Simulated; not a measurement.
Species: CH₂F₂, charge 0, singlet. CH2F2 (difluoromethane, SMILES FCF).
B3LYP-D3(BJ)/def2-TZVP minimum from the program:
```xyz
5

C      0.0044     0.0053     0.5043
F     -0.0170     1.1024    -0.3021
F      0.0119    -1.1085    -0.2792
H     -0.9025    -0.0002     1.1113
H      0.9218     0.0234     1.0951
```

Property: enthalpy of formation at 298 K (by atomisation, with harmonic B3LYP-D3(BJ) thermal terms and the atoms' measured values of the G2/97 table; no spin-orbit terms), in kcal/mol. UHF or UKS for unpaired electrons; spin-orbit terms are left out. CBS(X,Y): correlation extrapolated as X^-3, Hartree-Fock from the larger set (Q,5: extrapolated as (X+1)exp(-9√X)). A bracket is a step between two methods taken in the basis named. Functionals run without relativity, which enters their misses. Double hybrids freeze cores in their MP2 part. '+ core + X2C': CCSD(T) terms for core correlation (cc-pwCVTZ) and scalar relativity (cc-pVTZ-DK). For partners of very few electrons the exact lower level stands in for a higher one.

Measured: -107.8 kcal/mol, -451.0 kJ/mol (Active Thermochemical Tables 1.112 (ions: stationary electron), as tabulated in the package chemicals); atomic spin-orbit terms, which the calculations lack, would raise the computed values.

### Question
How far off this value is PBE/def2-TZVPD, in which direction, and which of these levels come nearer: B3LYP/def2-TZVPD, PBE0/def2-TZVPD, B2PLYP/def2-TZVPD, CCSD(T)/CBS(cc-pVQZ,cc-pV5Z) + core + X2C?

### Answer
PBE gives -121.6 kcal/mol, 13.8 kcal/mol below it. Errors of the others: B3LYP/def2-TZVPD 2.5; PBE0/def2-TZVPD 0.8; B2PLYP/def2-TZVPD 4.4; CCSD(T)/CBS(cc-pVQZ,cc-pV5Z) + core + X2C -1.1; CCSD(T)/CBS(cc-pVQZ,cc-pV5Z) + [CCSDT(Q) - CCSD(T)]/cc-pVTZ + core + X2C -1.1 kcal/mol. Nearer than PBE: B3LYP/def2-TZVPD, PBE0/def2-TZVPD, B2PLYP/def2-TZVPD, CCSD(T)/CBS(cc-pVQZ,cc-pV5Z) + core + X2C, CCSD(T)/CBS(cc-pVQZ,cc-pV5Z) + [CCSDT(Q) - CCSD(T)]/cc-pVTZ + core + X2C.
